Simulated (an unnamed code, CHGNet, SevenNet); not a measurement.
**Al2CdS4 (I-4, No. 82): properties by level of theory**

```tsv
level (code)	lattice constant a (Å)	lattice parameter c (Å)
CHGNet 0.3.0 (CHGNet)	5.620	[?]
SevenNet-l3i5 (SevenNet)	5.626	[?]
PBE (unnamed code)	[?]	10.272
```

**Question.** Some entries are withheld; supply them.

**Answer.** 
- CHGNet 0.3.0 (CHGNet), lattice parameter c (Å): 10.384
- SevenNet-l3i5 (SevenNet), lattice parameter c (Å): 10.303
- PBE (unnamed code), lattice constant a (Å): 5.635

The unnamed code's density-functional and Hartree–Fock values are scalar-relativistic unless marked +SOC, with PAW data made under PBE.

The computed numbers hold no vibrational or temperature effects.
